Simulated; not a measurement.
Input (X2C-CCSD(T)/cc-pVTZ-DK):

Input:
```yaml
crystal:
  periodic: [false, false, false]
  atoms:
    - {symbol: C, position_ang: [-0.69272317, 0.11838624, -0.00471318]}
    - {symbol: N, position_ang: [0.69817852, -0.11549684, -0.01936428]}
    - {symbol: H, position_ang: [-1.22204869, -0.63877871, -0.58426364]}
    - {symbol: H, position_ang: [-0.91948182, 1.14289724, -0.30190122]}
    - {symbol: H, position_ang: [-1.04052385, 0.01034810, 1.04968316]}
    - {symbol: H, position_ang: [1.08188890, -1.05423543, -0.13393290]}
    - {symbol: H, position_ang: [1.36925485, 0.63792927, 0.13424367]}
basis:
  gaussian:
    orbitals: cc-pVTZ-DK
total_charge: 1
magnetization: {spin_polarized: true, initial_magnetization: 1}
correlation: {method: ccsd_t, electrons: outside_noble_gas}
```

End of the output:

```
second order -9.56240094 eV of doubles, -0.00000000 eV of singles
coupled cluster: 0.97 GiB planned
cycle   1  -10.11265596 eV  change   -5.5e-1 eV  update   6.4e-2
cycle   2  -10.38500927 eV  change   -2.7e-1 eV  update   2.2e-2
cycle   3  -10.43687309 eV  change   -5.2e-2 eV  update   1.5e-2
cycle   4  -10.43680351 eV  change    7.0e-5 eV  update   8.1e-3
cycle   5  -10.43942080 eV  change   -2.6e-3 eV  update   3.4e-3
cycle   6  -10.43946666 eV  change   -4.6e-5 eV  update   9.5e-4
cycle   7  -10.43933167 eV  change    1.3e-4 eV  update   3.3e-4
cycle   8  -10.43934448 eV  change   -1.3e-5 eV  update   9.5e-5
cycle   9  -10.43931519 eV  change    2.9e-5 eV  update   2.8e-5
cycle  10  -10.43931825 eV  change   -3.1e-6 eV  update   9.2e-6
perturbative correction -0.33697953 eV, -0.0123837693 hartree
Total energy: -2596.27126952 eV, -95.4112093391 hartree
Relativity: scalar
```
